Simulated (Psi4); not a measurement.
# BH3SO (SMILES OBS): PBE0/def2-TZVPP (sweep point 4)

What is the vertical ionisation energy of BH3SO at PBE0/def2-TZVPP (sweep point 4)? 

The calculation is run with Psi4 1.11.

## 1. The molecule

BH3SO: 6 atoms, total charge 0, spin state singlet. As SMILES, `OBS`. Geometry: relaxed at PBE0-D4/def2-TZVP. This is one conformer, not always the lowest.

Bond lengths: O1–B2 1.351 Å, B2–S3 1.813 Å, O1–H4 0.961 Å, B2–H5 1.193 Å, S3–H6 1.340 Å. Angles: O1–B2–S3 121.4°, O1–B2–H5 118.0°, S3–B2–H5 120.6°, B2–O1–H4 115.3°, B2–S3–H6 96.0°.

## 2. The energy at PBE0/def2-TZVPP (sweep point 4)

job.inp

```
memory 1600 MB

molecule {
  O     -1.104400    -0.090400    -1.001800
  B      0.054600     0.169700    -0.358100
  S      0.336900    -0.392500     1.342100
  H     -1.753100    -0.587100    -0.495400
  H      0.894300     0.783600    -0.941900
  H      1.571700     0.116600     1.455100
  symmetry c1
}

set {
  basis def2-TZVPP
  puream true
  scf_type pk
  dft_radial_points 99
  dft_spherical_points 590
}

energy('pbe0')
```

On the command line:

```
$ psi4 -i job.inp -o job.out -n 1
```

job.out (excerpt; [...] marks lines left out):

```text
[...]
  Running in c1 symmetry.
[...]
  Nuclear repulsion =   88.768868479857858
[...]
  Multiplicity = 1
[...]
  Nalpha       = 16
  Nbeta        = 16
[...]
    Number of basis functions: 146
[...]
   @RKS iter   1:  -499.73525021598761   -3.14189e-01   5.12716e-03 DIIS/ADIIS
[...]
   @RKS iter   9:  -499.94352861189151   -1.32696e-08   2.00945e-07 DIIS
[...]
    Orbital Energies [Eh]
    ---------------------
    Doubly Occupied:
       1A    -89.024320     2A    -19.238076     3A     -8.006345
       4A     -6.825398     5A     -5.942146     6A     -5.938385
       7A     -5.936299     8A     -1.072668     9A     -0.764953
      10A     -0.598603    11A     -0.484041    12A     -0.436767
      13A     -0.400977    14A     -0.396941    15A     -0.325957
      16A     -0.290328
[...]
  @RKS Final Energy:  -499.94352861189151
   => Energetics <=
    Nuclear Repulsion Energy =             88.7688684798578578
    One-Electron Energy =                -864.9989823775463265
    Two-Electron Energy =                 305.9732371571207068
    DFT Exchange-Correlation Energy =     -29.6866518713236864
    Empirical Dispersion Energy =           0.0000000000000000
    VV10 Nonlocal Energy =                  0.0000000000000000
    Total Energy =                       -499.9435286118915087
[...]
 Multipole Moments:
 ------------------------------------------------------------------------------------
     Multipole            Electronic (a.u.)      Nuclear  (a.u.)        Total (a.u.)
 ------------------------------------------------------------------------------------
 L = 1.  Multiply by 2.5417464519 to convert [e a0] to [Debye]
 Dipole X            :         -0.8325130            0.7897433           -0.0427697
 Dipole Y            :         -0.6009245            0.4809352           -0.1199893
 Dipole Z            :          0.5599481           -0.3111451            0.2488030
 Magnitude           :                                                    0.2795168
[...]
```

Run time: 21 s. Hardware: 1 thread of Intel Xeon Platinum 8488C (Sapphire Rapids), shared host; peak memory 1.2 GiB.

## 3. The doublet cation, same level

job.in

```
memory 1600 MB

molecule mol {
  1 2
  O     -1.104400    -0.090400    -1.001800
  B      0.054600     0.169700    -0.358100
  S      0.336900    -0.392500     1.342100
  H     -1.753100    -0.587100    -0.495400
  H      0.894300     0.783600    -0.941900
  H      1.571700     0.116600     1.455100
  symmetry c1
}

set basis def2-TZVPP
set reference uks
set puream true
set scf_type pk
set dft_radial_points 99
set dft_spherical_points 590
set maxiter 150

e, wfn = energy('pbe0', return_wfn=True)
```

On the command line:

```
$ psi4 -i job.in -o job.out -n 1
```

job.out (excerpt; [...] marks lines left out):

```text
[...]
  Running in c1 symmetry.
[...]
  Nuclear repulsion =   88.768868479857858
[...]
  Multiplicity = 2
[...]
  Nalpha       = 16
  Nbeta        = 15
[...]
    Number of basis functions: 146
[...]
   @UKS iter   1:  -499.37924223623179    4.18191e-02   4.71147e-03 DIIS/ADIIS
[...]
   @UKS iter  11:  -499.56372915146011   -7.51616e-08   7.21289e-07 DIIS
[...]
   @S^2 Observed:                7.589711894E-01
[...]
    Orbital Energies [Eh]
    ---------------------
    Alpha Occupied:
       1A    -89.374295     2A    -19.485199     3A     -8.352240
       4A     -7.070006     5A     -6.295404     6A     -6.283835
       7A     -6.279970     8A     -1.311389     9A     -1.092305
      10A     -0.829028    11A     -0.763050    12A     -0.699241
      13A     -0.661319    14A     -0.648887    15A     -0.615601
      16A     -0.579333
    Alpha Virtual:
      17A     -0.247650    18A     -0.241671    19A     -0.157987
      20A     -0.145478    21A     -0.119508    22A     -0.080863
      23A     -0.047205    24A     -0.040850    25A     -0.018140
[...]
  @UKS Final Energy:  -499.56372915146011
   => Energetics <=
    Nuclear Repulsion Energy =             88.7688684798578578
    One-Electron Energy =                -855.8691669438584313
    Two-Electron Energy =                 296.9861269200146694
    DFT Exchange-Correlation Energy =     -29.4495576074741692
    Empirical Dispersion Energy =           0.0000000000000000
    VV10 Nonlocal Energy =                  0.0000000000000000
    Total Energy =                       -499.5637291514601088
[...]
 Multipole Moments:
 ------------------------------------------------------------------------------------
     Multipole            Electronic (a.u.)      Nuclear  (a.u.)        Total (a.u.)
 ------------------------------------------------------------------------------------
 L = 1.  Multiply by 2.5417464519 to convert [e a0] to [Debye]
 Dipole X            :         -0.3085913            0.7897433            0.4811519
 Dipole Y            :         -0.6561470            0.4809352           -0.1752119
 Dipole Z            :          1.2773054           -0.3111451            0.9661603
 Magnitude           :                                                    1.0934680
[...]
```

Run time: 34 s. Hardware: 1 thread of Intel Xeon Platinum 8488C (Sapphire Rapids), shared host; peak memory 1.2 GiB.

## 4. Results

At PBE0/def2-TZVPP (sweep point 4):

| quantity | value |
| --- | --- |
| singlet BH3SO: total energy | -499.94353 Eh |
| singlet BH3SO: dipole moment | 0.71 D |
| singlet BH3SO: HOMO energy | -7.90 eV |
| singlet BH3SO: LUMO energy | -0.05 eV |
| singlet BH3SO: HOMO–LUMO gap | 7.85 eV |
| doublet cation: total energy | -499.56373 Eh |
| doublet cation: HOMO energy (highest over α and β) | -15.64 eV |
| doublet cation: LUMO energy (lowest over α and β) | -12.71 eV |
| doublet cation: ⟨S²⟩ | 0.759 |
| vertical ionisation energy (to the doublet cation) | 10.335 eV |

**Reading.** Removing an electron at fixed nuclei costs 10.33 eV (238 kcal/mol). The negative HOMO energy of the first species, 7.90 eV, lies 2.43 eV below that difference.
